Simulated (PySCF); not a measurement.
# Si₃H₆: magnetic properties

Aim: compute the magnetic properties of Si₃H₆ (`[SiH2]1[SiH2][SiH2]1`).

Programs: PySCF 2.14.0, with routines of our own; each step states its level. All values are computed. Atoms count from 0.

## (1) The starting structure

9 atoms, charge 0, multiplicity 1; geometry from: GFN2-xTB.

## (2) Relaxing the molecule at PBE0-D3(BJ)/def2-SVP

Job settings and geometry (Å):

```
{"job": {"xc": "PBE0", "basis": "def2-SVP", "d3": "d3bj", "grid": 1, "kind": "geom"}, "charge": 0, "multiplicity": 1}
Si    -0.782057    -1.098915     0.075675
Si     1.325497    -0.129049    -0.237128
Si    -0.541217     1.228204     0.153784
H     -1.100255    -1.877209     1.276867
H     -1.496652    -1.757247    -1.022319
H      1.996327    -0.156664    -1.540473
H      2.395158    -0.277699     0.754568
H     -0.693387     1.976614     1.405231
H     -1.089853     2.097958    -0.891385
```

Command:

```console
$ OMP_NUM_THREADS=1 python excited_run.py task.json out
```

The driver reads the jobs from task.json and runs them one after another.

Log:

```text
step   0  E = -871.39512240  max force = 0.011995
step   1  E = -871.40000052  max force = 0.000530
step   2  E = -871.40003038  max force = 0.000307
step   3  E = -871.40004302  max force = 0.000417
optimisation converged
```

Wall time 6 s (1 thread of Intel Xeon Platinum 8488C, shared host); peak memory 0.42 GiB.

Relaxation path:

```tsv
step	energy from step 0 (eV)	largest force component (eV/Å)
0	0.0000	0.6168
1	-0.1327	0.0273
2	-0.1336	0.0158
3	-0.1339	0.0214
```

Close pairs (by a distance rule), those that changed most:

```tsv
bond	before (Å)	after (Å)	change (Å)
Si2–H7	1.466	1.491	+0.025
Si1–H5	1.466	1.491	+0.025
Si0–H4	1.466	1.491	+0.025
Si1–H6	1.466	1.491	+0.025
Si2–H8	1.466	1.491	+0.025
Si0–H3	1.466	1.491	+0.025
Si1–Si2	2.341	2.337	-0.004
Si0–Si1	2.341	2.338	-0.003
```

The end geometry stands in the next job.

```tsv
at the end point	value
point group (found at 0.08 Å tolerance)	D3h
rotational constants (GHz, main isotopes)	5.054, 5.048, 2.788
dipole moment (D)	0.00
```

## (3) Magnetic properties: GIAO B3LYP/aug-pcSseg-1

Job settings and geometry (Å):

```
{"job": {"kind": "mag", "xc": "B3LYP", "basis": "aug-pcSseg-1", "isotopologues": 4}, "charge": 0, "multiplicity": 1}
Si    -0.736051    -1.127895     0.064802
Si     1.329527    -0.074016    -0.234631
Si    -0.586893     1.203550     0.161570
H     -0.974826    -1.871553     1.334818
H     -1.397109    -1.743932    -1.121204
H      1.919036    -0.059164    -1.604108
H      2.344654    -0.188673     0.851408
H     -0.729230     1.868756     1.488377
H     -1.149282     1.997831    -0.968053
```

Method: GIAO B3LYP/aug-pcSseg-1 magnetisability, rotational g tensor and spin-rotation constants, non-relativistic, gas phase.

Log:

```text
coarse grid: 8592 points
cycle   1  E = -872.0614407891  dE = -7.332e-02  |g| = 1.164e-01  |ddm| = 3.826e+00
cycle   2  E = -872.0645933140  dE = -3.153e-03  |g| = 3.961e-02  |ddm| = 4.279e-01
cycle   3  E = -872.0647617790  dE = -1.685e-04  |g| = 7.200e-03  |ddm| = 8.363e-02
cycle   4  E = -872.0647714827  dE = -9.704e-06  |g| = 5.318e-03  |ddm| = 2.905e-02
cycle   5  E = -872.0647819658  dE = -1.048e-05  |g| = 3.064e-04  |ddm| = 1.194e-02
cycle   6  E = -872.0647820030  dE = -3.718e-08  |g| = 3.511e-05  |ddm| = 9.384e-04
final grid: 68016 points
cycle   7  E = -872.0755670072  dE = -3.162e-06  |g| = 1.562e-03  |ddm| = 4.694e-02
cycle   8  E = -872.0755669232  dE =  8.395e-08  |g| = 1.468e-03  |ddm| = 5.825e-03
cycle   9  E = -872.0755675645  dE = -6.412e-07  |g| = 1.520e-04  |ddm| = 2.986e-03
cycle  10  E = -872.0755675733  dE = -8.809e-09  |g| = 4.871e-06  |ddm| = 4.047e-04
cycle  11  E = -872.0755675733  dE = -1.774e-11  |g| = 1.939e-06  |ddm| = 6.345e-05
converged SCF energy = -872.0755675733

Magnetisability tensor (1e-30 J/T^2)
    -1015.84        2.33      -43.77
        2.33    -1008.92       13.21
      -43.77       13.21    -1261.64
isotropic -1095.47   principal values   -1269.89  -1008.31  -1008.20
isotropic susceptibility -65.971 1e-6 cm^3/mol

Inertial axes            a          b          c
rot. const./GHz      5.0540     5.0484     2.7879
chi total           -60.719    -60.719    -76.475
chi diamagnetic    -339.984   -339.984   -522.685
chi paramagnetic    279.265    279.265    446.210
quadrupole/D A       -0.175     -0.175      0.349
g nuclear            0.6212     0.6206     0.5816
g electronic        -0.6631    -0.6623    -0.5844
g total             -0.0418    -0.0418    -0.0028

Spin-rotation constants (kHz, H = +C I.J)
atom  isotope        aa         bb         cc
  3     1H       -0.356     -0.356     -0.061
  4     1H       -0.356     -0.356     -0.061
  5     1H       -0.357     -0.356     -0.060
  6     1H       -0.356     -0.355     -0.061
  7     1H       -0.356     -0.356     -0.061
  8     1H       -0.356     -0.356     -0.061
  0   29Si*      -2.917     -2.485     -0.668
* in the singly substituted isotopologue

Isotopologues: g along a, b, c
2H    at 3,4,5,6,7,8       -0.0338    -0.0338    -0.0025
30Si  at 0                 -0.0418    -0.0403    -0.0028
2H    at 3                 -0.0412    -0.0393    -0.0028
```

It took 10 s on 1 thread of Intel Xeon Platinum 8488C, shared host; peak memory 0.79 GiB.

In short:

```tsv
quantity	value
magnetisability	-1095·10⁻³⁰ J/T²
molar susceptibility	-66.0·10⁻⁶ cm³/mol
rotational g (a, b, c)	-0.0418, -0.0418, -0.0028
```

## (4) Magnetic properties: common gauge origin BLYP/pcseg-1

The job, as its differences from that of step 3:

```diff
@@ -1,2 +1,2 @@
-{"job": {"kind": "mag", "xc": "B3LYP", "basis": "aug-pcSseg-1", "isotopologues": 4}, "charge": 0, "multiplicity": 1}
+{"job": {"kind": "mag", "xc": "BLYP", "basis": "pcseg-1", "gauge": [0, 0, 0], "scf": {"level_shift": 0.1}}, "charge": 0, "multiplicity": 1}
 Si    -0.736051    -1.127895     0.064802
```

With the program's defaults for keys left out, this is: common gauge origin BLYP/pcseg-1 magnetisability, rotational g tensor and spin-rotation constants, non-relativistic, gas phase.

Log:

```text
final grid: 68016 points
cycle   1  E = -871.9792175701  dE = -5.082e-02  |g| = 1.136e-01  |ddm| = 3.113e+00
cycle   2  E = -871.9824843294  dE = -3.267e-03  |g| = 4.900e-02  |ddm| = 2.535e-01
cycle   3  E = -871.9833411445  dE = -8.568e-04  |g| = 1.664e-02  |ddm| = 1.192e-01
cycle   4  E = -871.9834551635  dE = -1.140e-04  |g| = 2.830e-03  |ddm| = 2.501e-02
cycle   5  E = -871.9834586897  dE = -3.526e-06  |g| = 2.770e-04  |ddm| = 5.242e-03
cycle   6  E = -871.9834587311  dE = -4.142e-08  |g| = 4.125e-05  |ddm| = 1.342e-03
cycle   7  E = -871.9834587321  dE = -1.001e-09  |g| = 1.017e-05  |ddm| = 2.633e-04
cycle   8  E = -871.9834587322  dE = -7.412e-11  |g| = 2.557e-06  |ddm| = 7.573e-05
level shift removed, Fock matrix diagonalised once more
converged SCF energy = -871.9834587322

Magnetisability tensor (1e-30 J/T^2)
    -3325.20       23.69     -429.25
       23.69    -3257.09      130.98
     -429.25      130.98    -5750.03
isotropic -4110.77   principal values   -5830.66  -3252.16  -3249.50
isotropic susceptibility -247.557 1e-6 cm^3/mol

Inertial axes            a          b          c
rot. const./GHz      5.0540     5.0484     2.7879
chi total          -195.770   -195.770   -351.130
chi diamagnetic    -339.330   -339.330   -522.125
chi paramagnetic    143.560    143.560    170.994
quadrupole/D A       -0.227     -0.227      0.455
g nuclear            0.6212     0.6206     0.5816
g electronic        -0.3409    -0.3405    -0.2240
g total              0.2804     0.2801     0.3576

Spin-rotation constants (kHz, H = +C I.J)
atom  isotope        aa         bb         cc
  3     1H       -0.003     -0.003      0.304
  4     1H       -0.002     -0.002      0.305
  5     1H       -0.005     -0.005      0.302
  6     1H       -0.001     -0.001      0.306
  7     1H       -0.002     -0.002      0.305
  8     1H       -0.003     -0.003      0.304
  0   29Si*      -2.994     -2.522     -0.487
* in the singly substituted isotopologue
```

Run time: 3.2 s. Hardware: 1 thread of Intel Xeon Platinum 8488C, shared host; peak memory 0.48 GiB.

It converged, yet the result is unsound: a common gauge origin replaces GIAOs, so the magnetic properties depend on where the origin lies.

## (5) Magnetic properties: GIAO OPBE/6-31G* in chloroform

The job, as its differences from that of step 4:

```diff
@@ -1,2 +1,2 @@
-{"job": {"kind": "mag", "xc": "BLYP", "basis": "pcseg-1", "gauge": [0, 0, 0], "scf": {"level_shift": 0.1}}, "charge": 0, "multiplicity": 1}
+{"job": {"kind": "mag", "xc": "OPBE", "basis": "6-31G*", "solvent": "chloroform", "scf": {"aux": "def2-qzvpp-jkfit"}}, "charge": 0, "multiplicity": 1}
 Si    -0.736051    -1.127895     0.064802
```

Method: GIAO OPBE/6-31G* magnetisability, non-relativistic, IEF-PCM chloroform.

Log:

```text
final grid: 68016 points
cycle   1  E = -871.8663859381  dE = -6.928e-02  |g| = 1.098e-01  |ddm| = 2.847e+00
cycle   2  E = -871.8676543282  dE = -1.268e-03  |g| = 1.035e-01  |ddm| = 4.229e-01
cycle   3  E = -871.8724043843  dE = -4.750e-03  |g| = 2.365e-02  |ddm| = 2.248e-01
cycle   4  E = -871.8726454211  dE = -2.410e-04  |g| = 1.505e-03  |ddm| = 3.644e-02
cycle   5  E = -871.8726463977  dE = -9.766e-07  |g| = 1.490e-04  |ddm| = 2.166e-03
cycle   6  E = -871.8726464075  dE = -9.832e-09  |g| = 3.726e-05  |ddm| = 4.101e-04
cycle   7  E = -871.8726464081  dE = -5.275e-10  |g| = 3.655e-06  |ddm| = 7.764e-05
converged SCF energy = -871.8726464081

Magnetisability tensor (1e-30 J/T^2)
    -1054.28        2.45      -45.94
        2.45    -1047.01       13.88
      -45.94       13.88    -1312.56
isotropic -1137.95   principal values   -1321.21  -1046.38  -1046.26
isotropic susceptibility -68.529 1e-6 cm^3/mol

Inertial axes            a          b          c
rot. const./GHz      5.0540     5.0484     2.7879
chi total           -63.011    -63.011    -79.565
chi diamagnetic    -337.195   -337.195   -520.087
chi paramagnetic    274.184    274.184    440.522
quadrupole/D A       -0.282     -0.282      0.565
```

It took 4 s on 1 thread of Intel Xeon Platinum 8488C, shared host; peak memory 0.48 GiB.

From this job:

```tsv
quantity	value
magnetisability	-1138·10⁻³⁰ J/T²
molar susceptibility	-68.5·10⁻⁶ cm³/mol
```

## (6) Magnetic properties: GIAO HCTH407/MINI

The job, as its differences from that of step 5:

```diff
@@ -1,2 +1,2 @@
-{"job": {"kind": "mag", "xc": "OPBE", "basis": "6-31G*", "solvent": "chloroform", "scf": {"aux": "def2-qzvpp-jkfit"}}, "charge": 0, "multiplicity": 1}
+{"job": {"kind": "mag", "xc": "HCTH407", "basis": "MINI", "scf": {"aux": "cc-pvdz-ri", "max_cycle": 55}}, "charge": 0, "multiplicity": 1}
 Si    -0.736051    -1.127895     0.064802
```

With the program's defaults for keys left out, this is: GIAO HCTH407/MINI magnetisability, rotational g tensor and spin-rotation constants, non-relativistic, gas phase.

Log:

```text
final grid: 68016 points
cycle   1  E = -867.3345101772  dE = -4.162e-01  |g| = 1.106e-01  |ddm| = 4.180e+00
cycle   2  E = -867.3361396112  dE = -1.629e-03  |g| = 9.269e-02  |ddm| = 6.221e-01
cycle   3  E = -867.3410757020  dE = -4.936e-03  |g| = 2.702e-03  |ddm| = 2.895e-01
cycle   4  E = -867.3410802287  dE = -4.527e-06  |g| = 9.658e-05  |ddm| = 8.661e-03
cycle   5  E = -867.3410802367  dE = -7.994e-09  |g| = 1.024e-05  |ddm| = 5.686e-04
cycle   6  E = -867.3410802367  dE = -2.888e-11  |g| = 8.239e-06  |ddm| = 7.416e-05
converged SCF energy = -867.3410802367

Magnetisability tensor (1e-30 J/T^2)
    -1344.79        1.36      -24.73
        1.36    -1340.84        7.44
      -24.73        7.44    -1483.58
isotropic -1389.74   principal values   -1488.24  -1340.57  -1340.41
isotropic susceptibility -83.692 1e-6 cm^3/mol

Inertial axes            a          b          c
rot. const./GHz      5.0540     5.0484     2.7879
chi total           -80.726    -80.726    -89.624
chi diamagnetic    -359.181   -359.181   -541.389
chi paramagnetic    278.455    278.455    451.765
quadrupole/D A        0.105      0.105     -0.210
g nuclear            0.6212     0.6206     0.5816
g electronic        -0.6612    -0.6604    -0.5917
g total             -0.0399    -0.0399    -0.0101

Spin-rotation constants (kHz, H = +C I.J)
atom  isotope        aa         bb         cc
  3     1H       -0.502     -0.501     -0.124
  4     1H       -0.501     -0.501     -0.125
  5     1H       -0.502     -0.501     -0.124
  6     1H       -0.501     -0.500     -0.125
  7     1H       -0.501     -0.501     -0.124
  8     1H       -0.501     -0.501     -0.124
  0   29Si*      -1.179     -0.271      0.187
* in the singly substituted isotopologue
```

Wall time 1.9 s (1 thread of Intel Xeon Platinum 8488C, shared host); peak memory 0.48 GiB.

It converged, yet the result is unsound: the fitting basis cc-pvdz-ri is not made for Coulomb and exchange fitting here; the basis MINI is minimal.

## (7) Results

```
                                                quantity                               value
                                             point group                                 D3h
                    rotational constants (main isotopes)                5.05, 5.05, 2.79 GHz
       magnetisability (step 3, GIAO B3LYP/aug-pcSseg-1)                    -1095·10⁻³⁰ J/T²
  molar susceptibility (step 3, GIAO B3LYP/aug-pcSseg-1)                  -66.0·10⁻⁶ cm³/mol
rotational g (a, b, c) (step 3, GIAO B3LYP/aug-pcSseg-1)           -0.0418, -0.0418, -0.0028
                                                    runs  0 failed, 2 ended on unsound input
```

**Reading.** Relaxing lowered the energy by 0.134 eV in 3 steps; the close pair that moved most is Si2–H7, from 1.466 to 1.491 Å. No frequency check was run at this level, so the end point may be a saddle. Vibrational averaging and real surroundings are missing from these values.
